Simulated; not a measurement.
in.yaml

```yaml
crystal:
  periodic: [false, false, false]
  atoms:
    - {symbol: Cl, position_ang: [0.000000, -0.088841, 1.659008]}
    - {symbol: B, position_ang: [0.000000, 0.424315, 0.000000]}
    - {symbol: Cl, position_ang: [0.000000, -0.088841, -1.659008]}
    - {symbol: H, position_ang: [0.000000, 1.698628, 0.000000]}
basis:
  gaussian: {orbitals: 6-31G}
magnetization: {spin_polarized: false, initial_magnetization: 4}
correlation: {method: fic_mrcisd_q, electrons: outside_noble_gas, active_space: {window: {electrons: 8, orbitals: 7}}}
accuracy: high
frozen_core: true
```

```sh
$ dft run in.yaml --threads 1 --pin off --events-out ev --progress --plain --max-ram 2393MiB
```

(1) What does the program do with this input?

## Answers

(1) Refused. The input was made wrong on purpose (unknown input key), so the run isn't a sound calculation of what was asked.
```
Error: YAML parse error: error: line 13 column 1: unknown field `frozen_core`, expected one of crystal, accuracy, basis, kpoints, hamiltonian, magnetization, projection, total_charge, correlation, batch, efield, external_charges, scf, relax, neb, saddle, md, ramp, phonons, dielectric, real_time, elastic, magnetic_configurations, gw, evaluate, workflow, output, checkpoint, execution
  --> <input>:13:1
   |
11 | correlation: {method: fic_mrcisd_q, electrons: outside_noble_gas,…
12 | accuracy: high
13 | frozen_core: true
   | ^ unknown field `frozen_core`, expected one of crystal, accuracy, basis, kpoints, hamiltonian, magnetization, projection, total_charge, correlation, batch, efield, external_charges, scf, relax, neb, saddle, md, ramp, phonons, dielectric, real_time, elastic, magnetic_configurations, gw, evaluate, workflow, output, checkpoint, execution
```

The run behind this (4 atoms in its input) lasted 0.03 s of wall time on one thread of Arm Neoverse V2. The host was shared, so the time is rough. The program was a development build.
